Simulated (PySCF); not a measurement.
# Cyclobutadiene (C₄H₄): NMR shifts, electronic excitations and K edges in gas and solvents, part 2 of 2

PySCF 2.14.0. Atoms count from 0. The steps go on from the part before.

### 6 Excited states and response: CAM-B3LYP/def2-SVPD in chloroform

What the job is given:

```
{"job": {"kind": "uv", "xc": "CAM-B3LYP", "basis": "def2-SVPD", "solvent": "chloroform", "nstates": 6, "ntriplets": 0}, "charge": 0, "multiplicity": 1}
C      0.909747     0.071500    -0.497173
C      0.454754     0.713084     0.582808
C     -0.896221    -0.075861     0.482637
C     -0.441043    -0.717778    -0.597081
H      1.836952     0.087672    -1.071603
H      0.855731     1.471425     1.256735
H     -1.823106    -0.092874     1.057569
H     -0.842140    -1.476055    -1.270998
```

With the program's defaults for keys left out, this is: TDDFT CAM-B3LYP/def2-SVPD, vertical, IEF-PCM chloroform (non-equilibrium linear response), core orbitals frozen in the response.

The program printed:

```text
coarse grid: 6824 points
cycle   1  E = -154.4308283903  dE =  6.025e-01  |g| = 2.117e-01  |ddm| = 4.938e+00
cycle   2  E = -154.4406878660  dE = -9.859e-03  |g| = 1.273e-01  |ddm| = 7.638e-01
cycle   3  E = -154.4448442250  dE = -4.156e-03  |g| = 2.676e-02  |ddm| = 2.503e-01
cycle   4  E = -154.4450554226  dE = -2.112e-04  |g| = 3.340e-03  |ddm| = 6.039e-02
cycle   5  E = -154.4450589642  dE = -3.542e-06  |g| = 3.183e-04  |ddm| = 1.297e-02
final grid: 66320 points
cycle   6  E = -154.4798139343  dE = -1.523e-05  |g| = 2.129e-03  |ddm| = 7.053e-02
cycle   7  E = -154.4798144332  dE = -4.989e-07  |g| = 1.749e-03  |ddm| = 9.621e-03
cycle   8  E = -154.4798152392  dE = -8.060e-07  |g| = 6.693e-05  |ddm| = 2.642e-03
cycle   9  E = -154.4798152409  dE = -1.756e-09  |g| = 4.004e-05  |ddm| = 3.324e-04
cycle  10  E = -154.4798152413  dE = -3.747e-10  |g| = 1.392e-05  |ddm| = 7.982e-05
converged SCF energy = -154.4798152413

Static polarisability (au): isotropic 52.604, principal 37.629 55.116 65.068

Singlet excitations
state   eV       nm        f      main configurations
  1   2.6228    472.7   0.00000   H->L 0.99
  2   5.4872    226.0   0.00056   H-1->L 0.90
  3   5.7934    214.0   0.00000   H->L+1 0.98
  4   5.9704    207.7   0.02892   H->L+2 0.86, H-1->L 0.09
  5   6.3536    195.1   0.00000   H->L+3 0.99
  6   6.7775    182.9   0.02550   H->L+5 0.68, H-2->L 0.31
```

Wall time 2.2 s (1 thread of AMD EPYC 9R45, shared host); peak memory 0.53 GiB.

Key values: HOMO -6.92 eV, LUMO -0.47 eV; lowest singlet 2.62 eV.

### 7 TDDFT and polarisability: CAM-B3LYP/def2-SVPD in dimethylsulfoxide

Same as in step 6 but for these lines:

```diff
@@ -1,2 +1,2 @@
-{"job": {"kind": "uv", "xc": "CAM-B3LYP", "basis": "def2-SVPD", "solvent": "chloroform", "nstates": 6, "ntriplets": 0}, "charge": 0, "multiplicity": 1}
+{"job": {"kind": "uv", "xc": "CAM-B3LYP", "basis": "def2-SVPD", "solvent": "dimethylsulfoxide", "nstates": 6, "ntriplets": 0}, "charge": 0, "multiplicity": 1}
 C      0.909747     0.071500    -0.497173
```

Method: TDDFT CAM-B3LYP/def2-SVPD, vertical, IEF-PCM dimethylsulfoxide (non-equilibrium linear response), core orbitals frozen in the response.

The program printed:

```text
coarse grid: 6824 points
cycle   1  E = -154.4320217447  dE =  6.014e-01  |g| = 2.096e-01  |ddm| = 4.942e+00
cycle   2  E = -154.4419316080  dE = -9.910e-03  |g| = 1.232e-01  |ddm| = 7.236e-01
cycle   3  E = -154.4458201442  dE = -3.889e-03  |g| = 2.662e-02  |ddm| = 2.557e-01
cycle   4  E = -154.4460309858  dE = -2.108e-04  |g| = 3.212e-03  |ddm| = 5.960e-02
cycle   5  E = -154.4460344489  dE = -3.463e-06  |g| = 3.401e-04  |ddm| = 1.183e-02
final grid: 66320 points
cycle   6  E = -154.4807832464  dE = -1.530e-05  |g| = 2.104e-03  |ddm| = 7.091e-02
cycle   7  E = -154.4807837581  dE = -5.117e-07  |g| = 1.703e-03  |ddm| = 9.796e-03
cycle   8  E = -154.4807845218  dE = -7.637e-07  |g| = 6.694e-05  |ddm| = 2.688e-03
cycle   9  E = -154.4807845236  dE = -1.859e-09  |g| = 3.828e-05  |ddm| = 3.351e-04
cycle  10  E = -154.4807845240  dE = -3.489e-10  |g| = 1.392e-05  |ddm| = 7.893e-05
converged SCF energy = -154.4807845240

Static polarisability (au): isotropic 57.231, principal 41.428 59.079 71.187

Singlet excitations
state   eV       nm        f      main configurations
  1   2.6296    471.5   0.00000   H->L 0.99
  2   5.4678    226.8   0.00039   H-1->L 0.92
  3   5.7922    214.1   0.00000   H->L+1 0.98
  4   5.9964    206.8   0.03051   H->L+2 0.87
  5   6.4138    193.3   0.00000   H->L+3 0.99
  6   6.7910    182.6   0.02581   H->L+5 0.68, H-2->L 0.31
```

It took 2.2 s on 1 thread of AMD EPYC 9R45, shared host; peak memory 0.53 GiB.

In short: HOMO -6.94 eV, LUMO -0.48 eV; lowest singlet 2.63 eV.

### 8 K-edge absorption: BHandHLYP/aug-pcX-1+pcseg-1

Same as in step 7 but for these lines:

```diff
@@ -1,2 +1,2 @@
-{"job": {"kind": "uv", "xc": "CAM-B3LYP", "basis": "def2-SVPD", "solvent": "dimethylsulfoxide", "nstates": 6, "ntriplets": 0}, "charge": 0, "multiplicity": 1}
+{"job": {"kind": "xas", "xc": "BHandHLYP", "basis": {"default": "aug-pcX-1", "H": "pcseg-1"}}, "charge": 0, "multiplicity": 1}
 C      0.909747     0.071500    -0.497173
```

With the program's defaults for keys left out, this is: core-valence-separated TDA BHandHLYP/aug-pcX-1 H:pcseg-1, K edges, non-relativistic, gas phase.

The program printed:

```text
coarse grid: 6824 points
cycle   1  E = -154.5053003550  dE =  6.588e-01  |g| = 2.441e-01  |ddm| = 3.754e+00
cycle   2  E = -154.5190816220  dE = -1.378e-02  |g| = 1.256e-01  |ddm| = 6.237e-01
cycle   3  E = -154.5227423583  dE = -3.661e-03  |g| = 4.274e-02  |ddm| = 1.444e-01
cycle   4  E = -154.5232142623  dE = -4.719e-04  |g| = 4.052e-03  |ddm| = 5.719e-02
cycle   5  E = -154.5232182974  dE = -4.035e-06  |g| = 3.843e-04  |ddm| = 7.028e-03
final grid: 66320 points
cycle   6  E = -154.5534830986  dE = -4.593e-05  |g| = 2.386e-03  |ddm| = 2.106e-02
cycle   7  E = -154.5534834635  dE = -3.649e-07  |g| = 1.773e-03  |ddm| = 3.732e-03
cycle   8  E = -154.5534842484  dE = -7.848e-07  |g| = 1.689e-04  |ddm| = 1.756e-03
cycle   9  E = -154.5534842556  dE = -7.186e-09  |g| = 2.554e-05  |ddm| = 1.981e-04
cycle  10  E = -154.5534842557  dE = -1.347e-10  |g| = 1.608e-05  |ddm| = 4.198e-05
converged SCF energy = -154.5534842557

C K edge
   eV          f      from atoms
  281.938   0.00000   C0 C2 C3
  281.946   0.00003   C2 C0 C3
  281.954   0.00002   C3 C1 C0
  281.961   0.19489   C1 C3 C2
  286.242   0.00012   C2 C3 C0
  286.244   0.04226   C0 C1 C2
  286.262   0.00470   C3 C1 C2
  286.268   0.00000   C1 C0 C3
  286.717   0.00000   C0 C2 C3
  286.728   0.00218   C0 C2 C3
  286.738   0.09926   C1 C3 C2
  286.755   0.00000   C1 C3 C2
  287.162   0.00002   C2 C0 C3
  287.169   0.06612   C0 C2 C1
  287.170   0.00810   C3 C1 C2
  287.174   0.00003   C1 C3 C0
  287.460   0.00626   C2 C0 C3
  287.462   0.00000   C0 C2 C3
  287.463   0.00000   C3 C1 C2
  287.464   0.00017   C1 C0 C3
```

Wall time 1.9 s (1 thread of AMD EPYC 9R45, shared host); peak memory 0.56 GiB.

### 9 Run by run: NMR shifts

Shifts (ppm), means over like atoms, with basis size and wall time:

```
                               run     C0    H4  functions   time
       PBE0/pcSseg-1 in chloroform  149.5  5.86         88  2.1 s
PBE0/pcSseg-1 in dimethylsulfoxide  150.2  5.93         88  1.6 s
```

The continuum's effect on the ground state:

```
          solvent      ε  polarisation energy (Eh)  μ (D)
       chloroform   4.71                   -0.0026   0.00
dimethylsulfoxide  46.83                   -0.0038   0.00
```

### 10 Comparing the runs: electronic excitations

Excitations and ground-state properties, with basis size and wall time:

```
                                     run  lowest singlet (eV)  brightest (eV)      f  gap (eV)  α (Å³)  μ (D)  functions   time
                     CAM-B3LYP/def2-SVPD                 2.64            5.93  0.022      6.43    6.34   0.00        112  2.5 s
       CAM-B3LYP/def2-SVPD in chloroform                 2.62            5.97  0.029      6.45    7.80   0.00        112  2.2 s
CAM-B3LYP/def2-SVPD in dimethylsulfoxide                 2.63            6.00  0.031      6.46    8.48   0.00        112  2.2 s
```

The continuum's effect on the ground state:

```
          solvent      ε  polarisation energy (Eh)  μ (D)
       chloroform   4.71                   -0.0024   0.00
dimethylsulfoxide  46.83                   -0.0036   0.00
```

### 11 Summary of results

What follows sums up all 2 parts.

```
                                                                           quantity                                                  value
                                                                        point group                                                    D2h
                                               rotational constants (main isotopes)                                 16.97, 12.88, 7.32 GHz
13C shifts against TMS (PBE0/pcSseg-1, chloroform, means over atoms taken as alike)                                              149.5 ppm
 1H shifts against TMS (PBE0/pcSseg-1, chloroform, means over atoms taken as alike)                                               5.86 ppm
                                               lowest singlet (CAM-B3LYP/def2-SVPD)                            2.64 eV (469 nm), f = 0.000
                                           brightest single state of those computed                            state 4, 5.93 eV, f = 0.022
                                                                           C K edge  first line 281.94 eV, strongest 281.96 eV (f = 0.195)
                                                           range of the shift of C0                                     149.5 to 150.2 ppm
                                                        range of the lowest singlet                                        2.62 to 2.64 eV
```

What this shows: Relaxing lowered the energy by 0.155 eV in 9 steps; the close pair that moved most is C2–H6, from 1.043 to 1.091 Å. At PBE0/pcSseg-1: Shielding is most anisotropic at C0, C1, C2, C3 (span 209 ppm, paramagnetic term -215 ppm). The first singlet state (HOMO→LUMO 0.99) lies at 2.64 eV and is dark; of the 6 states computed, the strongest absorption comes from state 4 at 5.93 eV. Absolute edge energies from this method are off by several eV; spacings are better. In ppm, C0 (with its like atoms) moves most: its shift spreads over 0.7 ppm, from 149.5 (PBE0/pcSseg-1 in chloroform) to 150.2 (PBE0/pcSseg-1 in dimethylsulfoxide). Part of that comes from the computed reference. The continuum holds electrostatics alone: no hydrogen bonds to the solvent, and the gas-phase geometry is kept. The lowest singlet runs from 2.62 eV (CAM-B3LYP/def2-SVPD in chloroform) to 2.64 eV (CAM-B3LYP/def2-SVPD), while the orbital gap spans 6.43 to 6.46 eV. The lowest state need not be the same one in every run.
